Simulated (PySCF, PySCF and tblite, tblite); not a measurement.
# C₄H₈N₂: a scan of pyramidal angle, part 2 of 4

PySCF and tblite. Atoms count from 0. The steps go on from the part before.

## (8) Shieldings, coordinate held at -27.5: B3LYP/pcSseg-1

What the job is given:

```
{"job": {"kind": "nmr", "xc": "B3LYP", "basis": "pcSseg-1", "every": 1, "pop": false}, "charge": 0, "multiplicity": 1}
N      2.296748    -0.095402     0.121119
C      1.050516    -0.034987    -0.001569
C      0.019851    -1.141770     0.021327
C     -1.306948    -0.395892     0.156632
N     -1.032829     0.863795    -0.498235
C      0.322727     1.265511    -0.203071
H      2.671266    -1.030814     0.265881
H      0.197860    -1.854060     0.826894
H      0.070051    -1.674309    -0.930926
H     -1.564591    -0.285703     1.226401
H     -2.134619    -0.902445    -0.344680
H     -1.740787     1.577691    -0.410171
H      0.748466     1.836481    -1.031282
H      0.430337     1.870251     0.714717
```

The log of the run:

```text
coarse grid: 11432 points
cycle   1  E = -266.5786203161  dE =  8.286e-01  |g| = 5.194e-01  |ddm| = 3.391e+00
cycle   2  E = -266.5070139197  dE =  7.161e-02  |g| = 7.826e-01  |ddm| = 1.463e+00
cycle   3  E = -266.6386149275  dE = -1.316e-01  |g| = 1.383e-01  |ddm| = 8.961e-01
cycle   4  E = -266.6425976921  dE = -3.983e-03  |g| = 4.894e-02  |ddm| = 1.427e-01
cycle   5  E = -266.6431131451  dE = -5.155e-04  |g| = 1.064e-02  |ddm| = 5.113e-02
cycle   6  E = -266.6431323313  dE = -1.919e-05  |g| = 4.427e-03  |ddm| = 1.147e-02
cycle   7  E = -266.6431362580  dE = -3.927e-06  |g| = 3.749e-04  |ddm| = 3.659e-03
final grid: 109792 points
cycle   8  E = -266.6887431002  dE = -3.141e-05  |g| = 5.966e-03  |ddm| = 2.251e-02
cycle   9  E = -266.6887388640  dE =  4.236e-06  |g| = 7.349e-03  |ddm| = 1.263e-02
cycle  10  E = -266.6887519654  dE = -1.310e-05  |g| = 4.150e-04  |ddm| = 6.962e-03
cycle  11  E = -266.6887519839  dE = -1.849e-08  |g| = 2.795e-04  |ddm| = 5.512e-04
cycle  12  E = -266.6887519989  dE = -1.507e-08  |g| = 7.426e-05  |ddm| = 2.707e-04
cycle  13  E = -266.6887519999  dE = -9.760e-10  |g| = 3.165e-05  |ddm| = 7.749e-05
cycle  14  E = -266.6887520001  dE = -2.131e-10  |g| = 2.677e-06  |ddm| = 2.577e-05
converged SCF energy = -266.6887520001

GIAO shielding tensors (ppm)
atom      isotropic    diamagn.    paramagn.     s11        s22        s33       span
  0 N      -72.495     319.253    -391.748   -385.487    -62.626    230.629    616.117
  1 C       -8.917     253.045    -261.962   -110.855     -5.696     89.799    200.655
  2 C      142.365     250.510    -108.145    119.968    144.541    162.585     42.617
  3 C      131.130     245.319    -114.188    108.100    121.465    163.825     55.725
  4 N      217.585     320.315    -102.729    152.512    212.947    287.297    134.786
  5 C      125.150     244.936    -119.786    110.490    116.637    148.323     37.833
  6 H       21.504      32.301     -10.797     13.151     25.022     26.338     13.186
  7 H       29.898      30.789      -0.891     26.724     28.551     34.419      7.694
  8 H       29.333      30.232      -0.899     25.594     27.932     34.472      8.878
  9 H       28.480      29.960      -1.480     23.504     27.419     34.516     11.012
 10 H       28.361      28.860      -0.499     24.402     26.387     34.294      9.892
 11 H       31.541      31.687      -0.146     22.514     30.381     41.729     19.215
 12 H       27.941      28.664      -0.723     23.943     26.737     33.143      9.200
 13 H       28.103      29.203      -1.100     23.730     27.103     33.476      9.746
```

It took 11 s on 1 thread of Arm Neoverse V1, shared host; peak memory 0.71 GiB.

This run: HOMO -6.05 eV, LUMO -0.17 eV; dipole 2.32 D.

## (9) Shieldings, coordinate held at 28.2: B3LYP/pcSseg-1

What the job is given:

```
{"job": {"kind": "nmr", "xc": "B3LYP", "basis": "pcSseg-1", "every": 1, "pop": false}, "charge": 0, "multiplicity": 1}
N      2.286801    -0.091772    -0.043073
C      1.036166    -0.019293    -0.007651
C     -0.003641    -1.118052     0.058567
C     -1.323420    -0.347179     0.251936
N     -1.089183     0.976107    -0.282874
C      0.296717     1.301733    -0.038849
H      2.671778    -1.033762    -0.005652
H      0.207227    -1.821362     0.863934
H     -0.000709    -1.668314    -0.886062
H     -1.539556    -0.249954     1.322716
H     -2.173466    -0.826243    -0.232197
H     -1.438907     1.160632    -1.209544
H      0.711416     1.987022    -0.775922
H      0.392547     1.766560     0.951597
```

The log of the run:

```text
coarse grid: 11432 points
cycle   1  E = -266.5759621240  dE =  8.172e-01  |g| = 5.214e-01  |ddm| = 3.386e+00
cycle   2  E = -266.5049986304  dE =  7.096e-02  |g| = 7.843e-01  |ddm| = 1.455e+00
cycle   3  E = -266.6360513311  dE = -1.311e-01  |g| = 1.431e-01  |ddm| = 8.868e-01
cycle   4  E = -266.6404185871  dE = -4.367e-03  |g| = 4.754e-02  |ddm| = 1.459e-01
cycle   5  E = -266.6409045750  dE = -4.860e-04  |g| = 1.025e-02  |ddm| = 4.978e-02
cycle   6  E = -266.6409216928  dE = -1.712e-05  |g| = 4.678e-03  |ddm| = 1.206e-02
cycle   7  E = -266.6409261812  dE = -4.488e-06  |g| = 3.499e-04  |ddm| = 4.278e-03
final grid: 109792 points
cycle   8  E = -266.6861379617  dE = -3.367e-05  |g| = 5.831e-03  |ddm| = 2.310e-02
cycle   9  E = -266.6861342812  dE =  3.680e-06  |g| = 7.078e-03  |ddm| = 1.220e-02
cycle  10  E = -266.6861464147  dE = -1.213e-05  |g| = 3.568e-04  |ddm| = 6.634e-03
cycle  11  E = -266.6861464278  dE = -1.305e-08  |g| = 2.521e-04  |ddm| = 5.159e-04
cycle  12  E = -266.6861464402  dE = -1.237e-08  |g| = 6.642e-05  |ddm| = 2.607e-04
cycle  13  E = -266.6861464409  dE = -7.261e-10  |g| = 3.234e-05  |ddm| = 7.322e-05
cycle  14  E = -266.6861464411  dE = -2.260e-10  |g| = 3.059e-06  |ddm| = 2.678e-05
converged SCF energy = -266.6861464411

GIAO shielding tensors (ppm)
atom      isotropic    diamagn.    paramagn.     s11        s22        s33       span
  0 N      -71.755     319.770    -391.525   -386.454    -61.565    232.755    619.210
  1 C      -12.711     254.137    -266.848   -107.423    -11.146     80.436    187.860
  2 C      140.471     251.661    -111.190    116.381    145.271    159.762     43.380
  3 C      131.124     244.561    -113.437     94.387    133.714    165.270     70.883
  4 N      220.980     321.655    -100.676    157.868    247.286    257.786     99.919
  5 C      123.786     244.644    -120.858     98.522    124.583    148.253     49.731
  6 H       21.367      32.575     -11.208     13.287     24.536     26.277     12.990
  7 H       29.873      30.993      -1.120     26.615     28.412     34.591      7.976
  8 H       29.636      31.060      -1.424     25.955     28.650     34.302      8.347
  9 H       28.403      29.356      -0.954     22.570     27.958     34.680     12.110
 10 H       28.533      29.207      -0.673     24.605     27.078     33.916      9.311
 11 H       30.570      33.240      -2.669     22.477     29.013     40.221     17.744
 12 H       28.292      29.297      -1.005     24.918     27.094     32.864      7.947
 13 H       28.155      28.725      -0.570     23.272     27.383     33.809     10.536
```

Wall time 11 s (1 thread of Arm Neoverse V1, shared host); peak memory 0.71 GiB.

Key values: HOMO -5.93 eV, LUMO -0.16 eV; dipole 2.43 D.

## (10) Shieldings, coordinate held at -36.9: B3LYP/pcSseg-1

What the job is given:

```
{"job": {"kind": "nmr", "xc": "B3LYP", "basis": "pcSseg-1", "every": 1, "pop": false}, "charge": 0, "multiplicity": 1}
N      2.295420    -0.091823     0.126262
C      1.050245    -0.041853    -0.008156
C      0.019673    -1.147655     0.013469
C     -1.295030    -0.382665     0.144864
N     -1.035000     0.841840    -0.606423
C      0.308635     1.250717    -0.212516
H      2.677862    -1.022760     0.279852
H      0.192510    -1.863117     0.817072
H      0.059186    -1.676749    -0.941056
H     -1.510868    -0.191903     1.209212
H     -2.144382    -0.909736    -0.293524
H     -1.706949     1.558389    -0.349468
H      0.770013     1.862071    -0.989639
H      0.341164     1.815926     0.732757
```

The log of the run:

```text
coarse grid: 11432 points
cycle   1  E = -266.5800440992  dE =  8.099e-01  |g| = 5.151e-01  |ddm| = 3.381e+00
cycle   2  E = -266.5106171559  dE =  6.943e-02  |g| = 7.731e-01  |ddm| = 1.458e+00
cycle   3  E = -266.6391601080  dE = -1.285e-01  |g| = 1.406e-01  |ddm| = 8.915e-01
cycle   4  E = -266.6432781165  dE = -4.118e-03  |g| = 4.920e-02  |ddm| = 1.440e-01
cycle   5  E = -266.6438029337  dE = -5.248e-04  |g| = 1.029e-02  |ddm| = 5.045e-02
cycle   6  E = -266.6438201395  dE = -1.721e-05  |g| = 4.670e-03  |ddm| = 1.109e-02
cycle   7  E = -266.6438245281  dE = -4.389e-06  |g| = 4.051e-04  |ddm| = 3.825e-03
final grid: 109792 points
cycle   8  E = -266.6890957947  dE = -3.281e-05  |g| = 6.012e-03  |ddm| = 2.270e-02
cycle   9  E = -266.6890915974  dE =  4.197e-06  |g| = 7.366e-03  |ddm| = 1.257e-02
cycle  10  E = -266.6891047871  dE = -1.319e-05  |g| = 3.526e-04  |ddm| = 6.917e-03
cycle  11  E = -266.6891047947  dE = -7.605e-09  |g| = 2.906e-04  |ddm| = 5.340e-04
cycle  12  E = -266.6891048118  dE = -1.705e-08  |g| = 6.800e-05  |ddm| = 2.801e-04
cycle  13  E = -266.6891048126  dE = -8.354e-10  |g| = 2.774e-05  |ddm| = 6.907e-05
converged SCF energy = -266.6891048126

GIAO shielding tensors (ppm)
atom      isotropic    diamagn.    paramagn.     s11        s22        s33       span
  0 N      -72.400     319.205    -391.605   -384.883    -62.990    230.672    615.555
  1 C       -8.738     253.050    -261.788   -110.479     -6.321     90.585    201.065
  2 C      142.250     250.436    -108.187    120.672    143.822    162.255     41.582
  3 C      129.296     246.608    -117.313    105.844    118.873    163.170     57.326
  4 N      207.671     318.329    -110.658    156.248    195.875    270.889    114.640
  5 C      122.917     246.167    -123.250    105.680    115.729    147.342     41.663
  6 H       21.498      32.263     -10.765     13.239     24.987     26.268     13.030
  7 H       29.927      30.821      -0.894     26.801     28.519     34.461      7.660
  8 H       29.410      30.182      -0.771     25.720     27.912     34.599      8.879
  9 H       28.742      30.588      -1.846     23.897     27.892     34.436     10.539
 10 H       28.448      29.064      -0.617     24.548     26.473     34.322      9.774
 11 H       31.153      31.353      -0.200     22.681     29.922     40.855     18.174
 12 H       28.047      28.834      -0.787     24.261     26.808     33.072      8.811
 13 H       28.291      29.804      -1.513     24.019     27.401     33.453      9.434
```

It took 11 s on 1 thread of Arm Neoverse V1, shared host; peak memory 0.71 GiB.

In short: HOMO -6.45 eV, LUMO -0.21 eV; dipole 2.39 D.

## (11) Shieldings, coordinate held at -14.4: B3LYP/pcSseg-1

What the job is given:

```
{"job": {"kind": "nmr", "xc": "B3LYP", "basis": "pcSseg-1", "every": 1, "pop": false}, "charge": 0, "multiplicity": 1}
N      2.295994    -0.098423     0.121705
C      1.049375    -0.029874     0.005458
C      0.017979    -1.136434     0.026105
C     -1.315574    -0.402575     0.178893
N     -1.033969     0.886816    -0.385126
C      0.330365     1.277505    -0.185824
H      2.666636    -1.036845     0.257271
H      0.209034    -1.855655     0.822382
H      0.063938    -1.661254    -0.930923
H     -1.599619    -0.358563     1.249005
H     -2.129063    -0.887910    -0.366480
H     -1.756492     1.564942    -0.529726
H      0.723961     1.822854    -1.048848
H      0.499531     1.903893     0.709894
```

The log of the run:

```text
coarse grid: 11432 points
cycle   1  E = -266.5748651289  dE =  8.491e-01  |g| = 5.218e-01  |ddm| = 3.399e+00
cycle   2  E = -266.5013124798  dE =  7.355e-02  |g| = 7.903e-01  |ddm| = 1.464e+00
cycle   3  E = -266.6353230623  dE = -1.340e-01  |g| = 1.354e-01  |ddm| = 9.009e-01
cycle   4  E = -266.6391542312  dE = -3.831e-03  |g| = 4.807e-02  |ddm| = 1.399e-01
cycle   5  E = -266.6396479372  dE = -4.937e-04  |g| = 1.092e-02  |ddm| = 5.167e-02
cycle   6  E = -266.6396691426  dE = -2.121e-05  |g| = 4.137e-03  |ddm| = 1.200e-02
cycle   7  E = -266.6396725549  dE = -3.412e-06  |g| = 3.404e-04  |ddm| = 3.424e-03
final grid: 109792 points
cycle   8  E = -266.6851906951  dE = -3.082e-05  |g| = 5.851e-03  |ddm| = 2.178e-02
cycle   9  E = -266.6851865903  dE =  4.105e-06  |g| = 7.227e-03  |ddm| = 1.251e-02
cycle  10  E = -266.6851992139  dE = -1.262e-05  |g| = 4.252e-04  |ddm| = 6.855e-03
cycle  11  E = -266.6851992368  dE = -2.289e-08  |g| = 2.568e-04  |ddm| = 5.373e-04
cycle  12  E = -266.6851992492  dE = -1.240e-08  |g| = 6.979e-05  |ddm| = 2.481e-04
cycle  13  E = -266.6851992501  dE = -8.280e-10  |g| = 3.217e-05  |ddm| = 7.719e-05
cycle  14  E = -266.6851992503  dE = -2.208e-10  |g| = 2.614e-06  |ddm| = 2.676e-05
converged SCF energy = -266.6851992503

GIAO shielding tensors (ppm)
atom      isotropic    diamagn.    paramagn.     s11        s22        s33       span
  0 N      -72.436     319.293    -391.730   -386.024    -61.821    230.536    616.560
  1 C       -9.388     253.094    -262.481   -111.223     -5.739     88.799    200.022
  2 C      141.848     250.668    -108.820    118.579    145.020    161.946     43.366
  3 C      132.286     244.057    -111.771    108.440    124.038    164.380     55.939
  4 N      230.904     322.475     -91.571    149.812    238.082    304.818    155.006
  5 C      126.491     243.831    -117.340    112.603    117.936    148.934     36.330
  6 H       21.475      32.328     -10.852     13.074     25.015     26.337     13.263
  7 H       29.891      30.775      -0.884     26.711     28.532     34.430      7.718
  8 H       29.257      30.294      -1.037     25.521     27.971     34.280      8.759
  9 H       28.226      29.337      -1.111     22.994     27.012     34.672     11.677
 10 H       28.281      28.735      -0.454     24.367     26.335     34.141      9.774
 11 H       31.760      32.224      -0.464     22.370     30.350     42.560     20.190
 12 H       27.846      28.596      -0.751     23.754     26.655     33.128      9.373
 13 H       27.922      28.681      -0.759     23.296     26.895     33.575     10.278
```

Run time: 11 s. Hardware: 1 thread of Arm Neoverse V1, shared host; peak memory 0.71 GiB.

This run: HOMO -5.75 eV, LUMO -0.14 eV; dipole 2.32 D.

## (12) Shieldings, coordinate held at 14.2: B3LYP/pcSseg-1

What the job is given:

```
{"job": {"kind": "nmr", "xc": "B3LYP", "basis": "pcSseg-1", "every": 1, "pop": false}, "charge": 0, "multiplicity": 1}
N      2.298836    -0.098812     0.018123
C      1.047231    -0.021266     0.004000
C      0.014252    -1.124986     0.066416
C     -1.326825    -0.388123     0.207069
N     -1.062858     0.955391    -0.233278
C      0.323971     1.298038    -0.103681
H      2.673709    -1.042085     0.098001
H      0.211094    -1.806757     0.893847
H      0.061130    -1.698032    -0.863074
H     -1.644457    -0.389605     1.262575
H     -2.120262    -0.852084    -0.383686
H     -1.660298     1.424373    -0.882231
H      0.700409     1.881038    -0.948317
H      0.517295     1.878654     0.813426
```

The log of the run:

```text
coarse grid: 11432 points
cycle   1  E = -266.5714762368  dE =  8.386e-01  |g| = 5.247e-01  |ddm| = 3.399e+00
cycle   2  E = -266.4967814080  dE =  7.469e-02  |g| = 7.964e-01  |ddm| = 1.464e+00
cycle   3  E = -266.6323703222  dE = -1.356e-01  |g| = 1.382e-01  |ddm| = 9.010e-01
cycle   4  E = -266.6364244008  dE = -4.054e-03  |g| = 4.717e-02  |ddm| = 1.416e-01
cycle   5  E = -266.6368982824  dE = -4.739e-04  |g| = 1.080e-02  |ddm| = 5.087e-02
cycle   6  E = -266.6369188560  dE = -2.057e-05  |g| = 4.199e-03  |ddm| = 1.205e-02
cycle   7  E = -266.6369224118  dE = -3.556e-06  |g| = 3.358e-04  |ddm| = 3.630e-03
final grid: 109792 points
cycle   8  E = -266.6821903535  dE = -3.091e-05  |g| = 5.832e-03  |ddm| = 2.241e-02
cycle   9  E = -266.6821863650  dE =  3.989e-06  |g| = 7.173e-03  |ddm| = 1.232e-02
cycle  10  E = -266.6821987919  dE = -1.243e-05  |g| = 4.298e-04  |ddm| = 6.741e-03
cycle  11  E = -266.6821988159  dE = -2.405e-08  |g| = 2.532e-04  |ddm| = 5.414e-04
cycle  12  E = -266.6821988280  dE = -1.206e-08  |g| = 7.061e-05  |ddm| = 2.542e-04
cycle  13  E = -266.6821988288  dE = -8.516e-10  |g| = 3.247e-05  |ddm| = 7.758e-05
cycle  14  E = -266.6821988291  dE = -2.284e-10  |g| = 2.699e-06  |ddm| = 2.703e-05
converged SCF energy = -266.6821988291

GIAO shielding tensors (ppm)
atom      isotropic    diamagn.    paramagn.     s11        s22        s33       span
  0 N      -72.349     319.377    -391.726   -387.002    -62.558    232.514    619.515
  1 C      -11.989     253.554    -265.543   -109.689     -8.860     82.582    192.272
  2 C      141.715     251.349    -109.633    116.281    146.329    162.536     46.255
  3 C      132.547     243.047    -110.501     99.365    131.541    166.734     67.370
  4 N      239.838     323.209     -83.371    149.134    270.410    299.971    150.837
  5 C      126.046     243.290    -117.244    104.957    123.171    150.010     45.053
  6 H       21.402      32.426     -11.025     13.093     24.776     26.336     13.242
  7 H       29.825      30.790      -0.965     26.513     28.420     34.543      8.030
  8 H       29.334      30.647      -1.313     25.577     28.426     34.000      8.423
  9 H       28.038      28.856      -0.818     22.054     27.287     34.773     12.719
 10 H       28.346      28.918      -0.572     24.619     26.701     33.716      9.098
 11 H       31.273      33.005      -1.732     22.165     29.669     41.985     19.820
 12 H       27.993      28.970      -0.977     24.320     26.786     32.873      8.552
 13 H       27.797      28.302      -0.505     22.645     26.986     33.759     11.114
```

Run time: 12 s. Hardware: 1 thread of Arm Neoverse V1, shared host; peak memory 0.71 GiB.

This run: HOMO -5.65 eV, LUMO -0.16 eV; dipole 2.44 D.

(Continued in part 3 of 4.)
